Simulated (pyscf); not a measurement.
Optimised with ωB97X-D3(BJ)/def2-SVP in PySCF.

### Question
Estimate by transition-state theory the rate constant of `[OH][SiH3]` + `[F][C]([F])[F]` [doublet] -> `[F][C]([F])([F])[O][SiH3]` + `[H]` [doublet] (doublet surface; H–O broken, C–O formed) at 900 K, with ωB97M-D3(BJ)/def2-TZVP energies (ideal gas, 1 atm, RRHO with modes under 100 cm⁻¹ raised to 100, one conformer, R ln 2 for chiral ones without a mode under 150 cm⁻¹; no tunnelling).

### Answer
The electronic barrier is 45.9 kcal/mol and the thermal terms add +30.3, so ΔG‡ = 76.1 kcal/mol. With k_BT/h = 1.88e+13 s⁻¹ and RT = 1.788 kcal/mol, and a volume of 1.23e-19 cm³ per molecule at 1 atm, k = 7.5e-25 cm³ molecule⁻¹ s⁻¹. Wigner's tunnelling factor for 1725i cm⁻¹ would be 1.32. A shift of 1 kcal/mol in the barrier changes k by a factor 1.7. One saddle was located; it need not be the lowest between these sides. The angle at the attacked O is 151°.
